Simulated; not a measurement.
Input (B3LYP-D3(BJ)/def2-TZVP):

Input:
```yaml
crystal:
  periodic: [false, false, false]
  atoms:
    - {symbol: O, position_ang: [0.01559152, -0.01567819, 1.17960077]}
    - {symbol: C, position_ang: [0.01696392, 0.00228773, -0.01216483]}
    - {symbol: H, position_ang: [0.01387525, 0.93843881, -0.59571672]}
    - {symbol: H, position_ang: [0.02211503, -0.91572304, -0.62365055]}
basis:
  gaussian:
    orbitals: def2-TZVP
hamiltonian:
  xc: b3lyp
  dispersion: d3bj
relax: {f_tol: 0.002, max_steps: 150}
```

End of the output:

```
relax step   4: F+E_penalty+E_count = -3117.22984585 eV  Δ(F+E_penalty+E_count) = -2.409e-4 eV  max|allowed force component| = 6.136e-2 eV/Å  Δτ_max = 0.0025 Å  (31 SCF iters, accepted)
these checks for a lower state are left out or cut short: starts, cluster_reference, orbital_swaps, neighbouring_geometries, increment
integrals: 0.01 GiB planned
419 factors; their error is unknown
mean field: 0.14 GiB planned
mean field -3117.17994135 eV, -114.5542499440 hartree, gradient 4.1e-6 eV, S^2 0.000000; 0 other end points of the search recorded, 0 dependent functions left out
the calculation of the forces begins
reference -3117.18012740 eV, -114.5542567814 hartree; 8, 8 occupied and 66, 66 virtual orbitals, 419 factors
relax step   5: F+E_penalty+E_count = -3117.22987344 eV  Δ(F+E_penalty+E_count) = -2.759e-5 eV  max|allowed force component| = 1.220e-2 eV/Å  Δτ_max = 0.0004 Å  (31 SCF iters, accepted)
these checks for a lower state are left out or cut short: starts, cluster_reference, orbital_swaps, neighbouring_geometries, increment
integrals: 0.01 GiB planned
419 factors; their error is unknown
mean field: 0.13 GiB planned
mean field -3117.17994343 eV, -114.5542500205 hartree, gradient 4.1e-6 eV, S^2 0.000000; 0 other end points of the search recorded, 0 dependent functions left out
the calculation of the forces begins
reference -3117.18012949 eV, -114.5542568583 hartree; 8, 8 occupied and 66, 66 virtual orbitals, 419 factors
relax step   6: F+E_penalty+E_count = -3117.22987552 eV  Δ(F+E_penalty+E_count) = -2.085e-6 eV  max|allowed force component| = 8.462e-5 eV/Å  Δτ_max = 0.0003 Å  (31 SCF iters, accepted)
integrals: 0.01 GiB planned
419 factors; their error is unknown
mean field: 0.13 GiB planned
mean field evaluation 64: about -3117.1799 eV, gradient 7.4e-2 eV
mean field -3117.17994343 eV, -114.5542500205 hartree, gradient 4.1e-6 eV, S^2 0.000000; 1 other end points of the search recorded, 0 dependent functions left out
the calculation of the forces begins
reference -3117.18012949 eV, -114.5542568583 hartree; 8, 8 occupied and 66, 66 virtual orbitals, 419 factors
Total energy: -3117.23006159 eV, -114.5560918289 hartree
Atom 0 at     0.015511    -0.015670     1.179844 Å, force     0.000012    -0.000040     0.000055 eV/Å
Atom 1 at     0.017146     0.002419    -0.018874 Å, force    -0.000035     0.000051    -0.000085 eV/Å
Atom 2 at     0.013773     0.949924    -0.592288 Å, force     0.000012    -0.000023    -0.000007 eV/Å
Atom 3 at     0.022115    -0.927348    -0.620613 Å, force     0.000012     0.000012     0.000037 eV/Å
Dipole moment:     0.000661     0.007320    -0.485106 e Å
```
